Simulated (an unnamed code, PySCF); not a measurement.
Wanted: the gas-phase enthalpy of formation of C[Si](C)(C)C(F)(F)F [trimethyl(trifluoromethyl)silane] at 298 K. Reaction (SMILES): C[Si](C)(C)C(F)(F)F [trimethyl(trifluoromethyl)silane] + 3 C (CH4) + 3 [SiH4] (SiH4) -> 3 CF (CH3F) [fluoromethane] + 4 C[SiH3] [methylsilane]; bond separation energy.

Geometries: B3LYP-D3(BJ)/def2-TZVP minima from the unnamed code, one conformer each, not searched for the lowest. Cores are frozen in the correlated levels unless marked. Open shells are spin-unrestricted. No spin-orbit coupling. Non-relativistic. Basis-set limits of correlation are two-point, X^-3; Hartree-Fock from the larger set. [CCSD(T)-MP2]/basis is that difference in the basis named. Thermal terms are rigid-rotor harmonic-oscillator values from B3LYP-D3(BJ) frequencies (unnamed code or PySCF) at 298.15 K and 1 atm. 1 Eh = 627.5095 kcal/mol. PBE is always shown; the other two functionals were drawn at random. The atomisation route leaves out scalar relativity and anharmonic zero-point terms, the atoms' spin-orbit terms, and in the frozen-core level the core correlation. Atomic data: G2/97 table in ASE, which holds older values for B and Si.

Tabulated enthalpies of formation of the partners: C (CH4) -17.8 kcal/mol, ATcT 1.112; CF (CH3F) -56.5 kcal/mol, ATcT 1.112; C[SiH3] -7.0 kcal/mol, G2/97 table; [SiH4] (SiH4) 8.2 kcal/mol, G2/97 table. G2/97 and CRC values are older and not checked against later work.

```tsv
level	computed ΔH of the reaction (kcal/mol)	ΔHf by atomisation and measured atoms (kcal/mol)
PBE/def2-TZVPD (unnamed code)	33.3	-225.0
PBE0-D4/def2-TZVPD (unnamed code + dftd4)	34.7	-205.0
wB97M-V/def2-TZVPD (unnamed code)	36.3	-204.5
RI-MP2/CBS(cc-pV(T+d)Z,cc-pV(Q+d)Z)+[CCSD(T)-MP2]/cc-pV(T+d)Z (unnamed code)	35.1	-201.8
```

Problem. Derive ΔHf from the reaction at each level, and compare how far the levels part by the two routes.

Solution. 
The partners sum to -168.7 kcal/mol (products minus other reactants), so ΔHf = (-168.7 - ΔH):
- PBE/def2-TZVPD: -202.0
- PBE0-D4/def2-TZVPD: -203.4
- wB97M-V/def2-TZVPD: -205.0
- RI-MP2/CBS(cc-pV(T+d)Z,cc-pV(Q+d)Z)+[CCSD(T)-MP2]/cc-pV(T+d)Z: -203.8
All levels span 3.0 kcal/mol by the reaction and 23.2 by atomisation; without PBE they span 1.6 and 3.2. The target has no sound value in the tables used.
